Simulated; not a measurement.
**HSiBe, quartet along the distance Si1-H3**

Starting geometry (PBE0/def2-TZVP stationary point for this spin, not checked as a minimum):

| atom | x (Å) | y (Å) | z (Å) |
| --- | --- | --- | --- |
| Si | 0.0000 | 0.0000 | 0.1967 |
| Be | 0.0000 | 0.0000 | -1.8825 |
| H | 0.0000 | 0.0000 | 1.6858 |

From there H3 moves along the line of the two atoms named below, all else staying in place; atoms are numbered as listed. Energies are in kcal/mol, counted from the starting geometry at the same level.

Basis 6-31G. Correlated methods freeze the noble-gas cores. R marks a restricted (for open shells ROHF) determinant, U an unrestricted one. Active spaces: valence = (7e, 9o) chosen from the atoms' valence shells.

Unrestricted rows (U) aren't spin-pure: their determinants' ⟨S²⟩ exceeds S(S+1) by up to 0.82, so they mix in states of higher spin. Coupled cluster chose its determinant by a search with trial CCSD, here up to 0.65 eV above the lowest Hartree–Fock solution of its kind. Runs in a small pair space aren't shown, since their orbitals change along the scan.

Full CI is exact within this basis and frozen core; it isn't the basis-set limit. The frozen core follows each run's orbitals, which can shift R against U totals by a few meV.

```tsv
distance Si1-H3 (Å)	full CI	unpaired electrons (full CI)	error RHF	error RMP2	error RCCSD	error UCCSD(T)	error UCCSDT(Q)	error MRCISD+Q (valence space)
1.187	34.0	3.02	-3.4	-1.5	-0.2	-0.1	0.0	0.0
1.331	8.5	3.03	-2.1	-0.9	-0.1	-0.1	0.0	0.0
1.489	0.0	3.03	0.0	0.0	0.0	0.0	0.0	0.0
1.656	2.4	3.04	2.8	1.3	0.2	0.1	0.0	0.0
1.843	10.9	3.07	6.6	3.4	0.6	0.2	0.0	0.0
2.094	24.5	3.15	13.2	7.1	1.3	1.0	0.0	0.0
2.408	38.3	3.35	24.4	13.9	2.9	1.2	-0.1	0.1
2.821	46.6	3.41	16.9	6.8	3.6	1.4	-0.1	0.0
3.219	47.5	3.33	15.3	5.5	3.0	1.5	-0.1	0.0
4.057	47.4	3.33	15.1	5.5	2.8	1.3	-0.1	-0.1
4.983	47.4	3.33	15.0	5.5	2.8	1.3	-0.1	-0.1
```

Unpaired electrons are Σ n²(2−n)² over natural occupations. Errors are those of relative energies. In total energy the starting point itself misses full CI by: RHF 42.2, RMP2 13.9, RCCSD 1.5, UCCSD(T) 0.5, UCCSDT(Q) 0.0, MRCISD+Q (valence space) 0.1 kcal/mol.

Spread of the error over the points with a reference, to 4.983 Å (largest less smallest): UCCSDT(Q) 0.1, MRCISD+Q (valence space) 0.2, UCCSD(T) 1.6, RCCSD 3.8, RMP2 15.3, RHF 27.7 kcal/mol.

Going outwards, the relative energy of RHF first misses by more than 1.0 kcal/mol at 1.656 Å.

Going outwards, the relative energy of RCCSD first misses by more than 1.0 kcal/mol at 2.094 Å.

Going outwards, the relative energy of UCCSD(T) first misses by more than 1.0 kcal/mol at 2.408 Å.

MRCISD+Q (valence space) stays parallel to the reference within 0.2 kcal/mol over the points shown.

Time and hardware: 264 timed runs behind this (inputs of 3 atoms) took 0.18 to 24 s of wall time each (median 1.7 s), on one thread of Arm Neoverse V1. For example: PBE/6-31G (11 runs), 0.54 to 2 s each; CCSD(T)/6-31G (22 runs), 0.36 to 2.2 s each; PBE0/6-31G (11 runs), 0.69 to 1.3 s each; CCSDT(Q)/6-31G (22 runs), 1.8 to 4.8 s each; CCSDTQ/6-31G (22 runs), 12 to 24 s each. Launch command: `dft run in.yaml --threads 1 --pin off --events-out ev --progress --plain --max-ram 2393MiB`. The times give a sense of scale, and aren't a controlled comparison. The hosts were shared, so the times are rough. The program was a development build.
